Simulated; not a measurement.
A made-up structure of C$_{4}$H$_{5}$ (charge +1), closed shell:

```
9
angstrom
C -0.5497 1.3285 -1.8059
C -0.0593 0.7876 -0.8338
C 0.5031 0.1947 0.2544
C -0.0256 -0.9627 0.9331
H -0.9837 1.8053 -2.6641
H 0.7720 -1.7264 0.9677
H 1.4266 0.6405 0.6319
H -0.1386 -0.7064 2.0015
H 0.8000 1.1388 0.6342
```

It is relaxed with PBE-D4/def2-SVP and then PBE0-D4/def2-TZVP. Atoms count as bonded within 1.22 times the sum of their covalent radii (H–H: 0.88 Å). The end point is not checked to be a true minimum.

Question: Does its bonding change? (Judge from chemistry; the calculation decides.)

Answer: By the calculation: Yes. Formed: C4–H7; broken: C3–H7, H7–H9.

Where it ends: The first stage lowers the energy by 5.98 eV in 23 steps. It ends as C₄H₅ ([CH][C][CH][CH3]), total charge +1:
```
9
angstrom
C -0.6347 1.2231 -1.9237
C -0.2070 0.9644 -0.8155
C 0.2706 0.6953 0.4300
C 0.6521 -0.6106 0.9082
H -1.0119 1.4504 -2.9026
H 0.5408 -1.4153 0.1880
H 1.6860 -0.5423 1.2906
H 0.0823 -0.8098 1.8335
H 0.3667 1.5448 1.1105
```

Labels in which every atom is bracketed show which atoms are joined, not bond orders.

For scale, one of the runs: PBE0-D4/def2-TZVP relaxation, 154 basis functions, launched by `dft run in.yaml --threads 2 --pin off --events-out ev --progress --plain --max-ram 4352MiB`. Hardware: 2 CPU threads of an Arm Neoverse V2, shared host. Wall time about 14 s.
